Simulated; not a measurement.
# AlNH₂ + CH₄: a complex and its separated parts

Aim: how far the complex at one end of a reaction step lies below its separated, relaxed parts, level by level.

Computed with an electronic-structure code, Gaussian basis. Level: PBE0-D4/def2-TZVP structures, single points in def2-TZVPP, no counterpoise correction.

Levels: SPW92, PBE-D4, BLYP-D4, r2SCAN-D4, B97M-V, PBE0-D4, B3LYP-D4, r2SCAN0-D4, BHLYP-D4, CAM-B3LYP-D4, wB97X-V, wB97M-V, B2PLYP, PBE-QIDH, RPA on PBE, Hartree-Fock, MP2, CCSD, CCSD(T).

Correlated methods freeze the cores. B3LYP uses VWN-RPA correlation. B2PLYP carries no dispersion term here.

56 further runs of the same task are left out: 56 set aside as unsound or not needed.

## 1. The system as given

The complex: 9 atoms, charge 0, spin multiplicity 1.

Atoms are counted from 1 here; the program's logs count them from 0.

Bond lengths: Al1–N3 1.624 Å, Al1–H5 1.560 Å, C2–H4 1.094 Å, C2–H6 1.090 Å, C2–H7 1.091 Å, C2–H8 1.091 Å, N3–H9 0.999 Å. Angles: N3–Al1–H5 163.9°, H4–C2–H6 108.1°, H4–C2–H7 110.4°, H4–C2–H8 110.5°, H6–C2–H7 109.0°, H6–C2–H8 109.0°, H7–C2–H8 109.8°, Al1–N3–H9 157.2°.

Coordinates:

```xyz
9
charge 0, multiplicity 1
Al   -1.1735   -0.2383   -1.1509
C     0.7222    0.5636    1.2373
N    -0.5140   -1.3707   -2.1102
H     0.9377   -0.1813    0.4649
H    -2.1366    0.8095   -0.5122
H     1.5770    0.6071    1.9124
H     0.5741    1.5463    0.7881
H    -0.1646    0.2787    1.8046
H     0.1776   -2.0150   -2.4339
```

Its parts: AlNH₂ holds atoms 1, 3, 5, 9; CH₄ holds atoms 2, 4, 6, 7, 8. Each part counts its atoms afresh in its own runs.

## 2. Relaxing AlNH₂ alone

Contents of relax-a/in.yaml:

```yaml
crystal:
  periodic: [false, false, false]
  atoms:
    - {symbol: Al, position_ang: [-1.173499, -0.238325, -1.150916]}
    - {symbol: N, position_ang: [-0.514026, -1.370688, -2.110216]}
    - {symbol: H, position_ang: [-2.136603, 0.809509, -0.512247]}
    - {symbol: H, position_ang: [0.177559, -2.014965, -2.433928]}
basis:
  gaussian: {orbitals: def2-TZVP}
hamiltonian: {xc: pbe0, dispersion: d4}
relax: {f_tol: 0.005, max_steps: 200}
```

Started as:

```bash
> dft run in.yaml --threads 2 --pin off --events-out ev --progress --plain --max-ram 4352MiB
```

Further steps of the session: Relaxing CH₄ alone; SPW92/def2-TZVPP; PBE-D4/def2-TZVPP; BLYP-D4/def2-TZVPP; r2SCAN-D4/def2-TZVPP; B97M-V/def2-TZVPP; PBE0-D4/def2-TZVPP; B3LYP-D4/def2-TZVPP; r2SCAN0-D4/def2-TZVPP; BHLYP-D4/def2-TZVPP; CAM-B3LYP-D4/def2-TZVPP; wB97X-V/def2-TZVPP; wB97M-V/def2-TZVPP; B2PLYP/def2-TZVPP; PBE-QIDH/def2-TZVPP; RPA on PBE/def2-TZVPP; CCSD(T)/def2-TZVPP; CCSD(T)/def2-QZVPP; Vibrations of AlNH₂; Vibrations of CH₄.

What does the calculation give? Wanted: complex less parts, CCSD(T)/def2-TZVPP; with zero-point energy; largest T1 diagnostic.

**Answer**, as computed:

```
                              quantity        value
complex less parts, CCSD(T)/def2-TZVPP  -3.6 kJ/mol
                with zero-point energy  -0.8 kJ/mol
                 largest T1 diagnostic        0.024
```

In words: At CCSD(T) the complex lies 3.6 kJ/mol below its parts. PBE-QIDH is the best functional here (-0.2 kJ/mol from CCSD(T)); SPW92 is the worst (-13.1 kJ/mol). By rung, the mean size of the error is: LDA 13.1, GGA 5.3, meta-GGA 3.4, hybrid 3.2, range-separated hybrid 1.8, double hybrid 1.9 kJ/mol. PBE-D4 gives a relative energy 7.2 kJ/mol too low, an error of 204 % of the reference. No counterpoise was applied, and triple zeta lacks some correlation, so the CCSD(T) reference has a basis error of its own, and close matches with it are partly luck.

Cost: 122 of the runs behind this (inputs of 4 to 9 atoms) took 0.1 to 70 s of wall time each (median 1.6 s), on 2 threads of Arm Neoverse V2. Of these: BLYP-D4/def2-TZVPP (5 runs, 4 to 9 atoms), 0.3 to 1.6 s each; B3LYP-D4/def2-TZVPP (5 runs, 4 to 9 atoms), 0.3 to 2.1 s each; PBE0-D4/def2-TZVP relaxation (2 runs, 4 to 5 atoms), 1 to 3.7 s each; wB97X-V/def2-TZVPP (5 runs, 4 to 9 atoms), 1 to 6 s each; MP2/def2-QZVPP (3 runs, 9 atoms), 11 to 13 s each; PBE0-D4/def2-TZVP vibrational analysis (5 runs, 4 to 9 atoms), 3.1 to 64 s each. Each time covers all that its run computed. The hosts were shared with other jobs. The program was a development build.
